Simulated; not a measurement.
Molecular dynamics of CH₂ClNS

input.yaml

```yaml
crystal:
  periodic: [false, false, false]
  atoms:
    - { symbol: "N", position_ang: [0.729238, 0.593238, -0.639702] }
    - { symbol: C, position_ang: [-0.160178, -0.162851, -0.156958] }
    - { symbol: S, position_ang: [-0.486796, -0.375699, 1.566389] }
    - { symbol: Cl, position_ang: [-1.28933, -1.187708, -1.095588] }
    - { symbol: H, position_ang: [0.756799, 0.57416, -1.669282] }
    - { symbol: H, position_ang: [0.492266, 0.49486, 1.949041] }
basis:
  gaussian: { orbitals: def2-SVP }
hamiltonian:
  xc: pbe
  dispersion: d4
md:
  timestep: 0.25
  n_steps: 100
  ensemble: nve
  temperature: 1000.0
  initial_velocities: maxwell_boltzmann
  seed: 850905
scf:
  lower_state_search: "off"
```

Launched with:

```bash
$ dft run input.yaml --threads 1 --pin off --max-ram 2048MiB --backend cpu --events-out ev --progress --plain --runs-dir out
```

It starts from a relaxed structure.

Output, in part (one step line in 4, the closing report, with atoms numbered from 0):

```
md step     0: t =     0.00 fs  T =  1000.0 K  F+E_penalty+E_count = -25895.35004551 eV  E_kin = 0.517040 eV  conserved = -25894.83300551 eV  (18 SCF iters)
md step     4: t =     1.00 fs  T =   981.6 K  F+E_penalty+E_count = -25895.34046120 eV  E_kin = 0.507509 eV  conserved = -25894.83295183 eV  (22 SCF iters)
md step     8: t =     2.00 fs  T =   944.0 K  F+E_penalty+E_count = -25895.32097033 eV  E_kin = 0.488065 eV  conserved = -25894.83290483 eV  (22 SCF iters)
md step    12: t =     3.00 fs  T =   906.3 K  F+E_penalty+E_count = -25895.30150591 eV  E_kin = 0.468573 eV  conserved = -25894.83293274 eV  (22 SCF iters)
md step    16: t =     4.00 fs  T =   859.0 K  F+E_penalty+E_count = -25895.27710499 eV  E_kin = 0.444129 eV  conserved = -25894.83297584 eV  (22 SCF iters)
md step    20: t =     5.00 fs  T =   786.8 K  F+E_penalty+E_count = -25895.23978110 eV  E_kin = 0.406823 eV  conserved = -25894.83295854 eV  (22 SCF iters)
md step    24: t =     6.00 fs  T =   699.5 K  F+E_penalty+E_count = -25895.19459633 eV  E_kin = 0.361694 eV  conserved = -25894.83290283 eV  (22 SCF iters)
md step    28: t =     7.00 fs  T =   623.6 K  F+E_penalty+E_count = -25895.15530348 eV  E_kin = 0.322432 eV  conserved = -25894.83287120 eV  (22 SCF iters)
md step    32: t =     8.00 fs  T =   574.4 K  F+E_penalty+E_count = -25895.12987233 eV  E_kin = 0.296980 eV  conserved = -25894.83289281 eV  (22 SCF iters)
md step    36: t =     9.00 fs  T =   542.4 K  F+E_penalty+E_count = -25895.11337993 eV  E_kin = 0.280438 eV  conserved = -25894.83294242 eV  (22 SCF iters)
md step    40: t =    10.00 fs  T =   505.7 K  F+E_penalty+E_count = -25895.09440228 eV  E_kin = 0.261445 eV  conserved = -25894.83295756 eV  (22 SCF iters)
md step    44: t =    11.00 fs  T =   457.5 K  F+E_penalty+E_count = -25895.06947238 eV  E_kin = 0.236558 eV  conserved = -25894.83291456 eV  (22 SCF iters)
md step    48: t =    12.00 fs  T =   415.3 K  F+E_penalty+E_count = -25895.04762809 eV  E_kin = 0.214745 eV  conserved = -25894.83288318 eV  (22 SCF iters)
md step    52: t =    13.00 fs  T =   391.2 K  F+E_penalty+E_count = -25895.03516993 eV  E_kin = 0.202259 eV  conserved = -25894.83291047 eV  (22 SCF iters)
md step    56: t =    14.00 fs  T =   373.5 K  F+E_penalty+E_count = -25895.02604733 eV  E_kin = 0.193115 eV  conserved = -25894.83293245 eV  (22 SCF iters)
md step    60: t =    15.00 fs  T =   352.0 K  F+E_penalty+E_count = -25895.01489270 eV  E_kin = 0.181982 eV  conserved = -25894.83291074 eV  (22 SCF iters)
md step    64: t =    16.00 fs  T =   334.8 K  F+E_penalty+E_count = -25895.00601489 eV  E_kin = 0.173129 eV  conserved = -25894.83288593 eV  (22 SCF iters)
md step    68: t =    17.00 fs  T =   333.0 K  F+E_penalty+E_count = -25895.00508978 eV  E_kin = 0.172194 eV  conserved = -25894.83289620 eV  (22 SCF iters)
md step    72: t =    18.00 fs  T =   342.3 K  F+E_penalty+E_count = -25895.00991817 eV  E_kin = 0.176982 eV  conserved = -25894.83293638 eV  (22 SCF iters)
md step    76: t =    19.00 fs  T =   344.7 K  F+E_penalty+E_count = -25895.01120600 eV  E_kin = 0.178240 eV  conserved = -25894.83296631 eV  (22 SCF iters)
md step    80: t =    20.00 fs  T =   327.2 K  F+E_penalty+E_count = -25895.00212945 eV  E_kin = 0.169186 eV  conserved = -25894.83294363 eV  (22 SCF iters)
md step    84: t =    21.00 fs  T =   299.6 K  F+E_penalty+E_count = -25894.98779865 eV  E_kin = 0.154909 eV  conserved = -25894.83288939 eV  (22 SCF iters)
md step    88: t =    22.00 fs  T =   284.0 K  F+E_penalty+E_count = -25894.97973271 eV  E_kin = 0.146845 eV  conserved = -25894.83288789 eV  (22 SCF iters)
md step    92: t =    23.00 fs  T =   280.7 K  F+E_penalty+E_count = -25894.97809349 eV  E_kin = 0.145149 eV  conserved = -25894.83294468 eV  (22 SCF iters)
md step    96: t =    24.00 fs  T =   266.5 K  F+E_penalty+E_count = -25894.97074278 eV  E_kin = 0.137771 eV  conserved = -25894.83297179 eV  (23 SCF iters)
md step   100: t =    25.00 fs  T =   230.1 K  F+E_penalty+E_count = -25894.95191964 eV  E_kin = 0.118985 eV  conserved = -25894.83293470 eV  (23 SCF iters)
Total energy: -25894.95194481 eV, -951.6219317429 hartree
Atom 0 at     0.768584     0.658410    -0.623925 Å, force    -1.056651    -0.737377    -0.523180 eV/Å
Atom 1 at    -0.141181    -0.131268    -0.190328 Å, force     0.437841     0.523746    -0.371423 eV/Å
Atom 2 at    -0.522545    -0.359054     1.519719 Å, force     0.326748    -0.080544     0.655981 eV/Å
Atom 3 at    -1.289441    -1.212155    -1.043294 Å, force     0.092267     0.363925    -0.914388 eV/Å
Atom 4 at     0.831728     0.714053    -1.672026 Å, force    -0.027251    -0.314519     0.709207 eV/Å
Atom 5 at     0.785128    -0.596646     1.775435 Å, force     0.227046     0.244769     0.443803 eV/Å
Dipole moment:     0.143860    -0.070011    -0.088791 e Å
```

The run went to its last step. The conserved energy stayed within 0.023 meV per atom of its start (net change 0.012 meV per atom), so the integration is sound. A run of 0.025 ps of so small a system gives no equilibrium averages.

The same pairs are bonded in the first frame and the last. Pairs count as bonded within 1.25 times the sum of covalent radii (0.12 Å more for H–H).

Last frame:

```xyz
6
Properties=species:S:1:pos:R:3
N 0.769 0.658 -0.624
C -0.141 -0.131 -0.190
S -0.522 -0.359 1.520
Cl -1.289 -1.212 -1.043
H 0.832 0.714 -1.672
H 0.785 -0.597 1.775
```

Run time: 100 s on 1 thread of Arm Neoverse V2, with other jobs on the host, peak memory 0.1 GiB.
